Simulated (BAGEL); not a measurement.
**C4H9F (1-fluorobutane): B3LYP/cc-pVDZ (density fitting with cc-pvqz-jkfit)**

What is the energy change on altering one bond length of C4H9F (1-fluorobutane) at B3LYP/cc-pVDZ (density fitting with cc-pvqz-jkfit)? 

The results are computed with BAGEL 1.2.2.

5 further runs of the same task are left out: 4 that didn't finish, 1 set aside as unsound or not needed. Runs told in other sessions of the task aren't counted.

**1. Starting point**

C4H9F: 14 atoms, total charge 0, spin state singlet. SMILES: `CCCCF`. Geometry: relaxed at PBE0-D4/def2-TZVP. This is one conformer, not always the lowest.

Bond lengths: C1–C2 1.521 Å, C2–C3 1.524 Å, C3–C4 1.508 Å, C4–F5 1.386 Å, C1–H6 1.092 Å, C1–H7 1.094 Å, C1–H8 1.092 Å, C2–H9 1.094 Å, C2–H10 1.096 Å, C3–H11 1.095 Å, C3–H12 1.094 Å, C4–H13 1.094 Å, C4–H14 1.096 Å. Some angles: C1–C2–C3 114.2°, C2–C3–C4 113.1°, C3–C4–F5 110.1°, C1–C2–H9 109.1°, C1–C2–H10 109.6°, C3–C2–H9 108.3°, C3–C2–H10 109.4°, C2–C1–H6 111.0°, C2–C1–H7 111.0°, C2–C1–H8 112.2°.

**2. A single-point energy at B3LYP/cc-pVDZ (density fitting with cc-pvqz-jkfit)**

Contents of input.json:

```json
{ "bagel" : [

{
  "title" : "molecule",
  "basis" : "cc-pvdz.json",
  "df_basis" : "cc-pvqz-jkfit",
  "angstrom" : true,
  "geometry" : [
    { "atom" : "C", "xyz" : [      -1.462120,      -0.659550,      -0.456040 ] },
    { "atom" : "C", "xyz" : [      -0.009050,      -0.512810,      -0.881930 ] },
    { "atom" : "C", "xyz" : [       0.720660,       0.653560,      -0.225970 ] },
    { "atom" : "C", "xyz" : [       0.875670,       0.491860,       1.265500 ] },
    { "atom" : "F", "xyz" : [       1.615220,       1.543050,       1.783150 ] },
    { "atom" : "H", "xyz" : [      -1.956770,      -1.455360,      -1.017060 ] },
    { "atom" : "H", "xyz" : [      -2.017560,       0.265850,      -0.633550 ] },
    { "atom" : "H", "xyz" : [      -1.558110,      -0.903360,       0.604550 ] },
    { "atom" : "H", "xyz" : [       0.034600,      -0.378220,      -1.966670 ] },
    { "atom" : "H", "xyz" : [       0.531960,      -1.443270,      -0.673530 ] },
    { "atom" : "H", "xyz" : [       0.188590,       1.589580,      -0.427380 ] },
    { "atom" : "H", "xyz" : [       1.719820,       0.755940,      -0.660170 ] },
    { "atom" : "H", "xyz" : [      -0.088490,       0.489070,       1.781690 ] },
    { "atom" : "H", "xyz" : [       1.405570,      -0.436330,       1.507400 ] }
  ]
},

{
  "title" : "ks",
  "xc_func" : "b3lyp"
},

{
  "title" : "print",
  "file" : "orbitals.molden",
  "orbitals" : true
}

]}
```

The basis set cc-pVDZ is read from a file made from the Basis Set Exchange's data (not shown).

Run with:

```sh
$ BAGEL_NUM_THREADS=1 BAGEL input.json > input.out
```

The program printed:

```text
* using 1 threads per process

  ===============================================================
  ===============================================================

  *** Geometry ***

  { "atom" : "C", "xyz" : [     -2.763006,     -1.246369,     -0.861791 ] },
  { "atom" : "C", "xyz" : [     -0.017102,     -0.969070,     -1.666606 ] },
  { "atom" : "C", "xyz" : [      1.361850,      1.235049,     -0.427021 ] },
  { "atom" : "C", "xyz" : [      1.654776,      0.929481,      2.391448 ] },
  { "atom" : "F", "xyz" : [      3.052323,      2.915942,      3.369665 ] },
  { "atom" : "H", "xyz" : [     -3.697759,     -2.750232,     -1.921965 ] },
  { "atom" : "H", "xyz" : [     -3.812636,      0.502384,     -1.197236 ] },
  { "atom" : "H", "xyz" : [     -2.944401,     -1.707103,      1.142434 ] },
  { "atom" : "H", "xyz" : [      0.065385,     -0.714732,     -3.716468 ] },
  { "atom" : "H", "xyz" : [      1.005259,     -2.727385,     -1.272787 ] },
  { "atom" : "H", "xyz" : [      0.356383,      3.003871,     -0.807631 ] },
  { "atom" : "H", "xyz" : [      3.249989,      1.428520,     -1.247540 ] },
  { "atom" : "H", "xyz" : [     -0.167222,      0.924208,      3.366906 ] },
  { "atom" : "H", "xyz" : [      2.656142,     -0.824544,      2.848573 ] },

  Number of auxiliary basis functions:      989

  Since a DF basis is specified, we compute 2- and 3-index integrals:
    o Being stored without compression. Storage requirement is 0.105 GB

  Number of basis functions:      115
  Number of electrons      :       42

    * METHOD: MOLECULE                             1.51

  *** Kohn-Sham DFT ***

    * Removing 28904 points whose weight is below 1.00e-10
    * Grid points: 179780

  === Nuclear Repulsion ===
   185.9619341480

       - DIIS with orbital gradients will be used.

  === KS iteration (b3lyp / cc-pvdz.json) ===
      0       -213.24915944          0.09397435           0.99
      1       -136.10285486          0.16396069           0.97
      2       -120.53403361          0.17190801           0.98
      3       -211.12043436          0.14211387           0.95
      4       -228.69165937          0.13627004           0.98
      5       -255.95410869          0.03745971           1.00
      6       -256.95329798          0.02621434           0.95
      7       -257.62576014          0.00672603           0.93
      8       -257.68094227          0.00349712           0.93
      9       -257.69090789          0.00094126           0.93
     10       -257.69157872          0.00021404           0.94
     11       -257.69162524          0.00006783           0.94
     12       -257.69162771          0.00004612           0.93
     13       -257.69162940          0.00000442           0.96
     14       -257.69162941          0.00000292           1.00
     15       -257.69162942          0.00000073           0.99
     16       -257.69162942          0.00000028           0.97
     17       -257.69162942          0.00000010           0.97
     18       -257.69162942          0.00000004           0.95
     19       -257.69162942          0.00000002           0.99
     20       -257.69162942          0.00000001           0.97
    * SCF iteration converged.

    * Permanent dipole moment:
           (    0.374954,     0.500538,     0.366160) a.u.

    * METHOD: KS                                  21.96

    * METHOD: PRINT                                0.03

  ===============================================================
```

Run time: 24 s. Hardware: 1 thread of Arm Neoverse V1, shared host; peak memory 0.93 GiB.

**3. The distorted shape**

Contents of dft.json:

```json
{ "bagel" : [

{
  "title" : "molecule",
  "basis" : "cc-pvdz.json",
  "df_basis" : "cc-pvqz-jkfit",
  "angstrom" : "true",
  "geometry" : [
    { "atom" : "C", "xyz" : [   -1.612030,   -0.674911,   -0.390894 ] },
    { "atom" : "C", "xyz" : [   -0.158960,   -0.528171,   -0.816784 ] },
    { "atom" : "C", "xyz" : [    0.570750,    0.638199,   -0.160824 ] },
    { "atom" : "C", "xyz" : [    0.725760,    0.476499,    1.330646 ] },
    { "atom" : "F", "xyz" : [    1.465310,    1.527689,    1.848296 ] },
    { "atom" : "H", "xyz" : [   -2.106680,   -1.470721,   -0.951914 ] },
    { "atom" : "H", "xyz" : [   -2.167470,    0.250489,   -0.568404 ] },
    { "atom" : "H", "xyz" : [   -1.708020,   -0.918721,    0.669696 ] },
    { "atom" : "H", "xyz" : [   -0.115310,   -0.393581,   -1.901524 ] },
    { "atom" : "H", "xyz" : [    0.382050,   -1.458631,   -0.608384 ] },
    { "atom" : "H", "xyz" : [    0.038680,    1.574219,   -0.362234 ] },
    { "atom" : "H", "xyz" : [    1.719820,    0.755940,   -0.660170 ] },
    { "atom" : "H", "xyz" : [   -0.238400,    0.473709,    1.846836 ] },
    { "atom" : "H", "xyz" : [    1.255660,   -0.451691,    1.572546 ] }
  ]
},
{ "title" : "ks", "xc_func" : "b3lyp" },
{ "title" : "print", "file" : "orbitals.molden", "orbitals" : "true" }

]}
```

The basis set cc-pVDZ is read from a file made from the Basis Set Exchange's data (not shown).

Run with:

```sh
$ BAGEL_NUM_THREADS=1 BAGEL dft.json > dft.out
```

The program printed:

```text
* using 1 threads per process

  ===============================================================
  ===============================================================

  *** Geometry ***

  { "atom" : "C", "xyz" : [     -3.046295,     -1.275397,     -0.738683 ] },
  { "atom" : "C", "xyz" : [     -0.300391,     -0.998099,     -1.543498 ] },
  { "atom" : "C", "xyz" : [      1.078561,      1.206021,     -0.303913 ] },
  { "atom" : "C", "xyz" : [      1.371488,      0.900453,      2.514557 ] },
  { "atom" : "F", "xyz" : [      2.769035,      2.886914,      3.492773 ] },
  { "atom" : "H", "xyz" : [     -3.981048,     -2.779260,     -1.798857 ] },
  { "atom" : "H", "xyz" : [     -4.095925,      0.473356,     -1.074128 ] },
  { "atom" : "H", "xyz" : [     -3.227690,     -1.736131,      1.265542 ] },
  { "atom" : "H", "xyz" : [     -0.217904,     -0.743760,     -3.593360 ] },
  { "atom" : "H", "xyz" : [      0.721970,     -2.756413,     -1.149679 ] },
  { "atom" : "H", "xyz" : [      0.073095,      2.974843,     -0.684523 ] },
  { "atom" : "H", "xyz" : [      3.249989,      1.428520,     -1.247540 ] },
  { "atom" : "H", "xyz" : [     -0.450511,      0.895180,      3.490014 ] },
  { "atom" : "H", "xyz" : [      2.372854,     -0.853572,      2.971681 ] },

  Number of auxiliary basis functions:      989

  Since a DF basis is specified, we compute 2- and 3-index integrals:
    o Being stored without compression. Storage requirement is 0.105 GB

  Number of basis functions:      115
  Number of electrons      :       42

    * METHOD: MOLECULE                             1.49

  *** Kohn-Sham DFT ***

    * Removing 28706 points whose weight is below 1.00e-10
    * Grid points: 179978

  === Nuclear Repulsion ===
   185.2705909766

       - DIIS with orbital gradients will be used.

  === KS iteration (b3lyp / cc-pvdz.json) ===
      0       -213.30142931          0.09345342           0.99
      1       -136.73770560          0.16229819           1.01
      2       -120.20308643          0.17175864           0.96
      3       -211.80593557          0.14190298           0.95
      4       -220.96399446          0.13669068           0.97
      5       -255.72519485          0.03988047           1.02
      6       -256.92952283          0.02625997           0.98
      7       -257.62385508          0.00634173           0.95
      8       -257.67087894          0.00333683           0.97
      9       -257.68048048          0.00084800           0.99
     10       -257.68111998          0.00015921           0.95
     11       -257.68113606          0.00008301           0.95
     12       -257.68114188          0.00002750           0.97
     13       -257.68114238          0.00000924           0.99
     14       -257.68114244          0.00000341           1.05
     15       -257.68114245          0.00000178           0.98
     16       -257.68114246          0.00000041           0.98
     17       -257.68114246          0.00000017           0.98
     18       -257.68114246          0.00000006           0.93
     19       -257.68114246          0.00000003           0.91
     20       -257.68114246          0.00000001           0.97
    * SCF iteration converged.

    * Permanent dipole moment:
           (    0.432722,     0.517047,     0.340774) a.u.

    * METHOD: KS                                  22.15

    * METHOD: PRINT                                0.03

  ===============================================================
```

It took 24 s on 1 thread of Arm Neoverse V1, shared host; peak memory 0.93 GiB.

**4. Outcome**

At B3LYP/cc-pVDZ (density fitting with cc-pvqz-jkfit):

| quantity | value |
| --- | --- |
| first shape: total energy | -257.69163 Eh |
| first shape: dipole moment | 1.84 D |
| first shape: HOMO energy | -8.53 eV |
| first shape: LUMO energy | 1.42 eV |
| first shape: HOMO–LUMO gap | 9.95 eV |
| distorted shape: total energy | -257.68114 Eh |
| distorted shape: dipole moment | 1.92 D |
| distorted shape: HOMO energy | -8.51 eV |
| distorted shape: LUMO energy | 1.25 eV |
| distorted shape: HOMO–LUMO gap | 9.77 eV |
| energy change with the C3–H12 bond stretched from 1.094 to 1.258 Å | 0.285 eV |

With the C3–H12 bond stretched from 1.094 to 1.258 Å the energy rises by 0.29 eV (27.5 kJ/mol). The first shape isn't relaxed at this level, so the change isn't measured from a minimum.
